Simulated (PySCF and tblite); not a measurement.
Values are calculated unless marked as measured or tabulated.
4 constitutional isomers of C₅H₅N:

```
isomer                                    SMILES
     A     [cH:1]1[cH:2][cH:3][n:4][cH:5][cH:6]1
     B  [CH2:1]=[C:2]1[CH:3]=[CH:4][N:5]=[CH:6]1
     C  [NH:1]=[C:2]1[CH:3]=[CH:4][CH:5]=[CH:6]1
     D  [CH2:1]=[C:2]1[CH:3]=[CH:4][CH:5]=[N:6]1
```

Each isomer is a Boltzmann average at 298.15 K over at most 6 conformers: GFN2-xTB geometries, energies B3LYP/def2-TZVP (IEF-PCM, chloroform) (D3(BJ) added where defined), GFN2-xTB thermal terms. Programs: PySCF with density fitting and tblite.

(1) Rank the isomers by free energy at 298.15 K.

Results:

(1) 
```json
{"isomer": "A", "ΔG (kcal/mol)": "0.0", "ΔE, lowest conformer": "0.0", "conformers": "1", "largest weight %": "100", "rms dipole (D)": "2.81"}
{"isomer": "D", "ΔG (kcal/mol)": "26.3", "ΔE, lowest conformer": "28.1", "conformers": "1", "largest weight %": "100", "rms dipole (D)": "2.45"}
{"isomer": "B", "ΔG (kcal/mol)": "30.4", "ΔE, lowest conformer": "32.4", "conformers": "1", "largest weight %": "100", "rms dipole (D)": "3.84"}
{"isomer": "C", "ΔG (kcal/mol)": "30.9", "ΔE, lowest conformer": "32.5", "conformers": "1", "largest weight %": "100", "rms dipole (D)": "2.61"}
```

The run behind this (11 atoms in its input) took 1.9 min of wall time on one thread of Arm Neoverse V1, with a peak memory of 0.79 GiB. The host was shared with other jobs, which can slow a run.
